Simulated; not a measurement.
The input, for the program:

```yaml
crystal:
  periodic: [false, false, false]
  atoms:
    - {symbol: B, position_ang: [0.000000, 0.000000, 0.397621]}
    - {symbol: C, position_ang: [0.000000, 0.000000, -1.972379]}
    - {symbol: H, position_ang: [0.000000, 0.000000, 1.574757]}
basis:
  gaussian: {orbitals: 6-31G, fitting: {mean_field: def2-universal-jkfit}}
hamiltonian: {pseudopotentials: {relativity: none}}
correlation: {active_space: {window: {electrons: 8, orbitals: 6}, fixed_orbitals: true}}
accuracy: high
output: {forces: true}
```

```sh
$ dft run in.yaml --threads 1 --pin off --events-out ev --progress --plain --max-ram 2393MiB
```

The program prints:

```
168 factors; integrals over basis functions are off by at most 4.6e-2 eV
mean field evaluation 1: about -1705.4490 eV, gradient 1.3e1 eV
mean field evaluation 2: about -1706.2314 eV, gradient 8.0e0 eV
mean field evaluation 4: about -1706.7207 eV, gradient 1.6e0 eV
mean field evaluation 8: about -1706.7968 eV, gradient 1.1e-8 eV
mean field evaluation 16: about -1706.7968 eV, gradient 3.2e-4 eV
mean field evaluation 32: about -1699.7751 eV, gradient 1.6e1 eV
mean field -1706.79682303 eV, -62.7236263379 hartree, gradient 1.1e-8 eV, S^2 0.000000; 4 other end points of the search recorded, 0 dependent functions left out
reference -1706.79682303 eV, -62.7236263379 hartree; 6, 6 occupied and 14, 14 virtual orbitals, 168 factors
state -1707.27047063 eV, -62.7410325661 hartree
the calculation of the forces begins
Total energy: -1707.27047063 eV, -62.7410325661 hartree
Atom 0 at     0.000000     0.000000     0.397621 Å, force    -0.000000    -0.000000    -2.539496 eV/Å
Atom 1 at     0.000000     0.000000    -1.972379 Å, force    -0.000000     0.000000     1.750127 eV/Å
Atom 2 at     0.000000     0.000000     1.574757 Å, force     0.000000    -0.000000     0.789369 eV/Å
Dipole moment:     0.000000    -0.000000     0.596824 e Å
```

Forces (eV/Å):
```
B    0.000  0.000 -2.539
C    0.000  0.000  1.750
H    0.000  0.000  0.789
```

Ran on 1 thread of Arm Neoverse V1, shared host: 0.15 s wall, 0.14 GiB peak host memory.
